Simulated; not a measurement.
Program: an electronic-structure code.

input.yaml

```yaml
crystal:
  periodic: [false, false, false]
  atoms:
    - { symbol: Al, position_ang: [-0.025217, 0.00018, -0.009266] }
    - { symbol: H, position_ang: [-0.089026, 0.130896, 1.550201] }
    - { symbol: F, position_ang: [1.433369, 0.120652, -0.754948] }
    - { symbol: F, position_ang: [-1.431611, -0.092979, -0.758455] }
basis:
  gaussian: { orbitals: "6-31G*" }
hamiltonian:
  xc: b3lyp
  dispersion: d4
md:
  timestep: 0.5
  n_steps: 25
  ensemble: npt_langevin
  temperature: 300.0
  initial_velocities: maxwell_boltzmann
  seed: 319641
  pressure: 1.0
```

Command:

```bash
$ dft run input.yaml --threads 1 --pin off --max-ram 2048MiB --backend cpu --events-out ev --progress --plain --runs-dir out
```

Problem. What happens when this is run?

Solution. The program refused the input.

```
Error: invalid value for `basis.gaussian`: such a run doesn't read md.pressure; remove what it names
```

Cost: the B3LYP-D4/6-31G* dynamics run behind this (4 atoms in its input) lasted 0.02 s of wall time on one thread of Arm Neoverse V2. The host was shared with other jobs. The program was a development build.
